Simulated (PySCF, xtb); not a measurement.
Bonds broken one at a time in the series B CH3-SiH3. All species are isolated molecules in the gas phase. Strings in code marks are SMILES.

Quantity: homolytic bond dissociation enthalpy at 298 K (no spin–orbit term), in eV. Thermal and zero-point terms are GFN2-xTB rigid-rotor harmonic values (xtb).

Level 1: PBE-D3(BJ)/def2-TZVP // B3LYP-D3(BJ)/def2-TZVP (PySCF)
Level 2: PBE/6-31G* // B3LYP-D3(BJ)/def2-TZVP (PySCF)
Level 3: SVWN5/6-31G* // B3LYP-D3(BJ)/def2-TZVP (PySCF)
Level 4: HF/6-31G* // B3LYP-D3(BJ)/def2-TZVP (PySCF)

| species | level 2 | level 3 | level 4 |
|---|---|---|---|
| B–Si bond of `CB([SiH3])[SiH3]`, giving `C[B][SiH3]` and `[SiH3]` | 3.42 | 3.95 | 2.56 |
| C–B bond of `CB(C)[SiH3]`, giving `C[B][SiH3]` and `[CH3]` | 4.29 | 5.03 | 3.14 |
| B–Si bond of `CB(C)[SiH3]`, giving `C[B]C` and `[SiH3]` | 3.55 | 4.09 | 2.68 |

Q: What does level 1 give for each?

A: 
- B–Si bond of `CB([SiH3])[SiH3]`, giving `C[B][SiH3]` and `[SiH3]`: 3.43
- C–B bond of `CB(C)[SiH3]`, giving `C[B][SiH3]` and `[CH3]`: 4.23
- B–Si bond of `CB(C)[SiH3]`, giving `C[B]C` and `[SiH3]`: 3.52
